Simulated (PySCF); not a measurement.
# Calibrating a computed gas-phase basicity (−ΔG)

These are calculated values, ωB97X-D3(BJ)/def2-TZVP in PySCF (grid level 2) at geometries from PBE0-D3(BJ)/def2-SVP. Thermal corrections: PBE0-D3(BJ)/def2-SVP frequencies, unscaled, ideal gas at 298.15 K and 1 bar, quasi-RRHO entropy.

```tsv
molecule	computed / kJ/mol	measured / kJ/mol
isocyanic acid, `N=C=O` (CHNO)	701	719
cyanoketene, `N#CC=C=O` (C3HNO)	773	751
isoxazole, `c1cnoc1` (C3H3NO)	829	817
N-methylformamide, `CNC=O` (C2H5NO)	839	820
acrylamide, `C=CC(N)=O` (C3H5NO)	842	840
N-methylacetamide, `CNC(C)=O` (C3H7NO)	869	858
tert-butylamine, `CC(C)(C)N` (C4H11N)	912	900
2-propanimine, `CC(C)=N` (C3H7N)	925	?
N-isopropylmethylamine, `CNC(C)C` (C4H11N)	929	919
```

Q: Fit a straight line to the complete rows and predict the measured value of 2-propanimine, `CC(C)=N` (C3H7N).

A: measured = 61.7 + 0.9158·computed (8 points, rms 10 kJ/mol, correlation 0.988). At 925 this gives 909 kJ/mol; the measured value is 898 kJ/mol, so the fit is off by 11.

Measured values: NIST Chemistry WebBook, evaluated or the median of agreeing entries.

2-propanimine: the gap is larger than usual, and may come from another state, site, conformer or species, from the functional or basis, or from an outlying measurement.

(2-propanimine) Run with `OMP_NUM_THREADS=1 python redox_run.py task.json out` on 1 thread of Arm Neoverse V2, a shared host. Structures, frequencies and single points: 4.5 min of wall time.
